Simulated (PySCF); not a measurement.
**BF2 (SMILES F[B]F) at 6 levels**

Wanted: a comparison of 6 runs (U-r2SCAN/cc-pVTZ, U-revPBE/cc-pVTZ, U-wB97M-V/cc-pVTZ, UB3LYP/cc-pVTZ, UBHLYP/cc-pVTZ, UTPSS/cc-pVTZ) of BF2. 

The calculation is run with PySCF 2.14.0.

1 further run of the same task is left out (set aside as unsound or not needed). Runs told in other sessions of the task aren't counted.

## (1) The molecule

BF2 has 3 atoms, charge 0, and is taken as a doublet. As SMILES, `F[B]F`. The F1–B2 distance was set to 1.698 Å, away from the relaxed value.

Bond lengths: B2–F3 1.306 Å. A long bond or contact: F1–B2 1.698 Å.

## (2) The energy at U-r2SCAN/cc-pVTZ (run 1)

input.py reads:

```python
from pyscf import gto, dft

mol = gto.M(
    atom=[
    ('F', (0.583336, -1.429774, 0.153609)),
    ('B', (0.279000, 0.240500, 0.181300)),
    ('F', (-0.802900, 0.738900, -0.354600)),
],
    verbose=3,
    max_memory=1860,
    basis='cc-pvtz',
    charge=0,
    spin=1,
)

mf = dft.UKS(mol, xc='r2scan')
mf.conv_tol = 1e-10
mf.grids.level = 5
mf.kernel()
if not mf.converged:
    mf = mf.newton().run(mf.mo_coeff, mf.mo_occ)

e_tot = mf.e_tot
print(f'total energy: {e_tot:.8f} hartree')
```

On the command line:

```console
$ OMP_NUM_THREADS=1 python input.py
```

What it wrote:

```text
converged SCF energy = -224.507132754321  <S^2> = 0.7549414  2S+1 = 2.0049353
total energy: -224.50713275 hartree
```

Wall time 39 s (1 thread of Arm Neoverse V1, shared host); peak memory 0.48 GiB.

## (3) The energy at U-revPBE/cc-pVTZ (run 2)

mol.xyz reads:

```xyz
3

F      0.583336    -1.429774     0.153609
B      0.279000     0.240500     0.181300
F     -0.802900     0.738900    -0.354600
```

input.py reads:

```python
from pyscf import gto, dft

molecule = gto.Mole()
molecule.atom = 'mol.xyz'
molecule.basis = 'cc-pvtz'
molecule.verbose = 3
molecule.charge = 0
molecule.spin = 1
molecule.max_memory = 1860
molecule.build()

mf = dft.UKS(molecule, xc='revpbe')
mf.grids.level = 5
mf.conv_tol = 1e-10
mf.kernel()
if not mf.converged:
    mf = mf.newton().run(mf.mo_coeff, mf.mo_occ)

etot = mf.e_tot
print(f'total energy: {etot:.8f} hartree')
```

On the command line:

```console
$ OMP_NUM_THREADS=1 python input.py
```

What it wrote:

```text
WARN: HOMO -0.197933770388111 >= LUMO -0.197933770388108

converged SCF energy = -224.531721102609  <S^2> = 0.75326968  2S+1 = 2.003267
total energy: -224.53172110 hartree
```

Wall time 16 s (1 thread of Arm Neoverse V1, shared host); peak memory 0.43 GiB.

## (4) A single-point energy at U-wB97M-V/cc-pVTZ (run 3)

calc.py reads:

```python
from pyscf import gto, dft

mol = gto.Mole()
mol.atom = 'F 0.583336 -1.429774 0.153609; B 0.279000 0.240500 0.181300; F -0.802900 0.738900 -0.354600'
mol.basis = 'cc-pvtz'
mol.spin = 1
mol.verbose = 3
mol.max_memory = 1860
mol.build()

ks = dft.UKS(mol, xc='wb97m-v')
ks.nlcgrids.level = 1
ks.conv_tol = 1e-10
ks.grids.level = 5
ks.kernel()
if not ks.converged:
    ks = ks.newton().run(ks.mo_coeff, ks.mo_occ)

e_final = ks.e_tot
print('E(%s) = %.9f' % ('WB97M-V', e_final))
```

On the command line:

```console
$ OMP_NUM_THREADS=1 python calc.py
```

What it wrote:

```text
WARN: HOMO -0.209566694420413 >= LUMO -0.209566694420412

converged SCF energy = -224.539750242466  <S^2> = 0.75233706  2S+1 = 2.0023357
E(WB97M-V) = -224.539750242
```

It took 60 s on 1 thread of Arm Neoverse V1, shared host; peak memory 0.49 GiB.

Runs 4 to 5 aren't shown in full; the table further down has their settings and results.

## (5) A single-point energy at UTPSS/cc-pVTZ (run 6)

input.py reads:

```python
from pyscf import gto, dft

molecule = gto.M(
    atom='''
F      1.102345    -2.701881     0.290279
B      0.527234     0.454479     0.342607
F     -1.517261     1.396319    -0.670097
''',
    max_memory=1860,
    verbose=3,
    spin=1,
    charge=0,
    unit='bohr',
    basis='cc-pvtz',
)

mf = dft.UKS(molecule, xc='tpss')
mf.grids.level = 5
mf.conv_tol = 1e-10
mf.kernel()
if not mf.converged:
    mf = mf.newton().run(mf.mo_coeff, mf.mo_occ)

e_tot = mf.e_tot
print('Final energy', e_tot)
```

On the command line:

```console
$ OMP_NUM_THREADS=1 python input.py
```

What it wrote:

```text
WARN: HOMO -0.203003425281072 >= LUMO -0.203003425281075

converged SCF energy = -224.623001556532  <S^2> = 0.75339276  2S+1 = 2.0033899
Final energy -224.6230015565322
```

Wall time 40 s (1 thread of Arm Neoverse V1, shared host); peak memory 0.48 GiB.

## (6) The series

| run | level | nlc grid | energy (Eh) | dipole moment (D) | HOMO energy (eV) | LUMO energy (eV) | wall time |
| --- | --- | --- | --- | --- | --- | --- | --- |
| 1 | U-r2SCAN/cc-pVTZ | – | -224.507133 | 1.99 | -7.33 | -3.72 | 39 s |
| 2 | U-revPBE/cc-pVTZ | – | -224.531721 | 1.86 | -6.78 | -4.22 | 16 s |
| 3 | U-wB97M-V/cc-pVTZ | 1 | -224.539750 | 2.05 | -10.29 | -1.74 | 60 s |
| 4 | UB3LYP/cc-pVTZ | – | -224.605338 | 2.02 | -8.08 | -3.91 | 18 s |
| 5 | UBHLYP/cc-pVTZ | – | -224.511774 | 2.20 | -9.84 | -2.63 | 17 s |
| 6 | UTPSS/cc-pVTZ | – | -224.623002 | 1.90 | -7.06 | -4.43 | 40 s |

## (7) Summary of results

| quantity | value |
| --- | --- |
| run 6: total energy | -224.62300 Eh |
| run 6: dipole moment | 1.90 D |
| run 6: HOMO energy (highest over α and β) | -7.06 eV |
| run 6: LUMO energy (lowest over α and β) | -4.43 eV |
| run 6: ⟨S²⟩ | 0.753 |

What this shows: The dipole moment (its size) runs from 1.86 D (U-revPBE/cc-pVTZ) to 2.20 D (UBHLYP/cc-pVTZ). Totals of different functionals can't be ranked against each other. All runs together took 3.2 min, the longest 60 s.
